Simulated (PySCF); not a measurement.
Donors bound to In(H)3. Isolated molecules, 0 K electronic values unless said otherwise. One relaxed conformer stands for each flexible species; it need not be the lowest. Strings in code marks are SMILES.

These are PBE-D3(BJ)/def2-TZVP // PBE0-D4/def2-SVP (PySCF) values and carry that method's errors. All candidates: neutral, multiplicity 1. 

The HOMO is -5.97 eV. The HOMO–LUMO gap comes out as 4.52 eV and the dipole moment comes out as 7.12 D.

Problem. Which member has these values?
A) `C#N`
B) `N`
C) [In(H)3(N(CH3)3)]
D) [In(H)3(CH3CN)]

Solution. D, [In(H)3(CH3CN)]. The others give `C#N`: -9.00 eV, 8.07 eV, 2.94 D; `N`: -6.07 eV, 6.26 eV, 1.75 D; [In(H)3(N(CH3)3)]: -6.13 eV, 5.34 eV, 4.23 D
